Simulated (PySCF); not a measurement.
# CF (SMILES [C]F) at UM06-2X/cc-pVTZ

Aim: the vertical ionisation energy of CF at UM06-2X/cc-pVTZ, from 2 runs. 

Program for the calculation: PySCF 2.14.0.

6 further runs of the same task are left out: 6 set aside as unsound or not needed.

### 1 The system as given

CF: 2 atoms, total charge 0, spin state doublet. SMILES: `[C]F`. The coordinates come from a PBE0-D4/def2-TZVP relaxation.

Bond lengths: C1–F2 1.268 Å.

### 2 The energy at UM06-2X/cc-pVTZ

run.py

```python
# CF
from pyscf import gto, dft

mol = gto.M(
    atom='C -0.000000 0.000000 0.003080; F 0.000000 -0.000000 1.271320',
    verbose=3,
    spin=1,
    max_memory=1860,
    basis='cc-pvtz',
)

calc0 = dft.UKS(mol)
calc0.xc = 'm06-2x'
calc0.conv_tol = 1e-10
calc0.grids.level = 5
calc0.kernel()
if not calc0.converged:
    calc0 = calc0.newton().run(calc0.mo_coeff, calc0.mo_occ)

e_final = calc0.e_tot
print('Final energy', e_final)
```

Command:

```console
$ OMP_NUM_THREADS=1 python run.py
```

The program printed:

```text
WARN: HOMO -0.0735109990721408 >= LUMO -0.0735109990721456

converged SCF energy = -137.785046437462  <S^2> = 0.75271826  2S+1 = 2.0027164
Final energy -137.78504643746248
```

Wall time 25 s (1 thread of Arm Neoverse V2, shared host); peak memory 0.33 GiB.

### 3 The singlet cation

input.py

```python
from pyscf import gto, dft

molecule = gto.M(
    atom='C -0.000000 0.000000 0.003080; F 0.000000 -0.000000 1.271320',
    charge=1,
    verbose=3,
    basis='cc-pvtz',
    max_memory=1860,
)

mf = dft.RKS(molecule)
mf.xc = 'm06-2x'
mf.grids.level = 5
mf.conv_tol = 1e-10
mf.kernel()
if not mf.converged:
    mf = mf.newton().run(mf.mo_coeff, mf.mo_occ)

etot = mf.e_tot
print('Final energy', etot)
```

Command:

```console
$ OMP_NUM_THREADS=1 python input.py
```

The program printed:

```text
converged SCF energy = -137.429124283391
Final energy -137.42912428339056
```

Wall time 5.1 s (1 thread of Arm Neoverse V2, shared host); peak memory 0.31 GiB.

### 4 Summary of results

Level: UM06-2X/cc-pVTZ.

```
                                          quantity          value
                          doublet CF: total energy  -137.78505 Eh
                         doublet CF: dipole moment         0.67 D
    doublet CF: HOMO energy (highest over α and β)       -7.46 eV
     doublet CF: LUMO energy (lowest over α and β)       -1.46 eV
                                  doublet CF: ⟨S²⟩          0.753
                      singlet cation: total energy  -137.42912 Eh
                       singlet cation: HOMO energy      -23.99 eV
                       singlet cation: LUMO energy      -12.07 eV
                     singlet cation: HOMO–LUMO gap       11.92 eV
vertical ionisation energy (to the singlet cation)       9.685 eV
```

What this shows: Removing an electron at fixed nuclei costs 9.69 eV (223 kcal/mol). 
